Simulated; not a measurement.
This session for a ladder of methods at one geometry of AlBClH3, SMILES [AlH2][BH]Cl with the DFT code, driven from Python holds a mistake.

Notebook, run cell by cell (the value of a cell's last expression is shown):

In [1]:
```python
import dft as az
```

In [2]:
```python
geometry_ang = [
    ("Al", [-0.6733, 0.4005, -0.5682]),
    ("B", [0.7494, -0.2951, 0.6615]),
    ("Cl", [1.1544, -2.0809, 0.5989]),
    ("H", [-1.4097, -0.5266, -1.5855]),
    ("H", [-1.0967, 1.9895, -0.5556]),
    ("H", [1.3178, 0.4486, 1.4028]),
]
albclh3 = az.Crystal.molecule()
for symbol, xyz in geometry_ang:
    albclh3 = albclh3.atom(symbol, xyz)
```

In [3]:
```python
base = (
    albclh3.calculation()
    .basis(gaussian="def2-SVP")
    .hubbard("Al", "p", u_eff=4.0)  # on-site correction of the localised shell
)
```

In [4]:
```python
methods = ["mp2", "ccsd", "ccsd_t"]
batch = az.Session.batch([base.correlation(m).input() for m in methods])
reports = sorted(batch.plan().execute().molecular_reports, key=lambda each: each["member"])
print(f"Hartree-Fock reference {reports[0]['reference_energy_ev'] / 27.211386246:.6f} Ha")
best = reports[-1]["free_energy_ev"] - reports[-1]["reference_energy_ev"]
for method, each in zip(methods, reports):
    gained = each["free_energy_ev"] - each["reference_energy_ev"]
    print(f"{method:8s} total {each['free_energy_ev'] / 27.211386246:.6f} Ha  correlation {gained:9.4f} eV  ({100 * gained / best:.1f} % of the last)")
```
```text
Traceback (most recent call last):
  File "<cell 4>", line 2, in <module>
    batch = az.Session.batch([base.correlation(m).input() for m in methods])
dft.GaussianBasisError: member 0 of the batch: invalid value for `basis.gaussian`: such a run doesn't read hamiltonian.hubbard; remove what it names
```

Find the fault and give the corrected session.

The fault: a Hubbard U isn't read in a Gaussian basis. The change:

```diff
--- before
+++ after
@@
 # %%
-base = (
-    albclh3.calculation()
-    .basis(gaussian="def2-SVP")
-    .hubbard("Al", "p", u_eff=4.0)  # on-site correction of the localised shell
-)
+base = albclh3.calculation().basis(gaussian="def2-SVP")
```

The cells in order, each with its output:

(earlier cells as before)

```python
base = albclh3.calculation().basis(gaussian="def2-SVP")
```

```python
methods = ["mp2", "ccsd", "ccsd_t"]
batch = az.Session.batch([base.correlation(m).input() for m in methods])
reports = sorted(batch.plan().execute().molecular_reports, key=lambda each: each["member"])
print(f"Hartree-Fock reference {reports[0]['reference_energy_ev'] / 27.211386246:.6f} Ha")
best = reports[-1]["free_energy_ev"] - reports[-1]["reference_energy_ev"]
for method, each in zip(methods, reports):
    gained = each["free_energy_ev"] - each["reference_energy_ev"]
    print(f"{method:8s} total {each['free_energy_ev'] / 27.211386246:.6f} Ha  correlation {gained:9.4f} eV  ({100 * gained / best:.1f} % of the last)")
```

    Hartree-Fock reference -727.588390 Ha
    mp2      total -727.866313 Ha  correlation   -7.5627 eV  (84.4 % of the last)
    ccsd     total -727.909841 Ha  correlation   -8.7471 eV  (97.6 % of the last)
    ccsd_t   total -727.917809 Ha  correlation   -8.9639 eV  (100.0 % of the last)

Reading the output:
- Total energies depend on the basis set; only differences at equal settings carry meaning.
- The geometry is a force-field or estimated start, not a minimum of this method, and the basis set is short of its limit. A lower total doesn't mark the better method: functionals have no common bound, and MP2 and coupled cluster aren't variational.
- Inner cores stay frozen, so this is valence correlation.
